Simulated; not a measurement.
in.yaml

```yaml
crystal:
  periodic: [false, false, false]
  atoms:
    - {symbol: Al, position_ang: [0.000000, 0.000000, -3.986000]}
    - {symbol: Al, position_ang: [0.000000, 0.000000, 3.986000]}
    - {symbol: H, position_ang: [0.000000, 0.000000, -5.560543]}
    - {symbol: H, position_ang: [0.000000, 0.000000, 5.560543]}
basis:
  gaussian: {orbitals: STO-3G}
magnetization: {spin_polarized: false, initial_magnetization: 2}
correlation: {method: mp2, electrons: outside_noble_gas}
accuracy: high
scf: {lower_state_search: light}
output: {forces: true}
```

```sh
$ dft run in.yaml --threads 1 --pin off --events-out ev --progress --plain --max-ram 2393MiB
```

Output:

```
288 factors; integrals over basis functions are off by at most 1.2e-8 eV
mean field evaluation 1: about -13026.1392 eV, gradient 7.8e0 eV
mean field evaluation 2: about -13026.1515 eV, gradient 7.7e0 eV
mean field evaluation 4: about -13026.7937 eV, gradient 8.6e-1 eV
mean field evaluation 8: about -13026.8059 eV, gradient 2.2e-2 eV
mean field evaluation 16: about -13031.3384 eV, gradient 2.3e-2 eV
mean field evaluation 32: about -13026.7611 eV, gradient 2.4e0 eV
mean field evaluation 64: about -13031.2769 eV, gradient 1.5e0 eV
mean field evaluation 96: about -13026.8059 eV, gradient 1.6e-8 eV
mean field -13031.33831960 eV, -478.8928502868 hartree, gradient 3.5e-8 eV, S^2 2.000000; 9 other end points of the search recorded, 0 dependent functions left out
mean field evaluation 128: about -13031.3609 eV, gradient 1.4e-4 eV
10 core orbitals not correlated: weight in the atoms' cores, before any rotation towards them, 1.000 or more for the frozen orbitals, at most 0.000 for the correlated occupied ones
reference -13031.33831960 eV, -478.8928502868 hartree; 5, 3 occupied and 5, 7 virtual orbitals, 288 factors
second order -1.04695890 eV of doubles, -0.00754966 eV of singles
the calculation of the forces begins
WARN: the results are in doubt because the forces break the atoms' symmetry
Total energy: -13032.39282815 eV, -478.9316027614 hartree
Atom 0 at     0.000000     0.000000    -3.986000 Å, force     0.000000     0.000000    -1.245219 eV/Å
Atom 1 at     0.000000     0.000000     3.986000 Å, force     0.000000    -0.000000     0.032175 eV/Å
Atom 2 at     0.000000     0.000000    -5.560543 Å, force    -0.000000    -0.000000     1.245584 eV/Å
Atom 3 at     0.000000     0.000000     5.560543 Å, force     0.000000     0.000000    -0.032539 eV/Å
Dipole moment:    -0.000000    -0.000000     0.179065 e Å
In doubt: the forces break the atoms' symmetry
```

Ran on 1 thread of Arm Neoverse N1, shared host: 0.66 s wall, 0.07 GiB peak host memory.
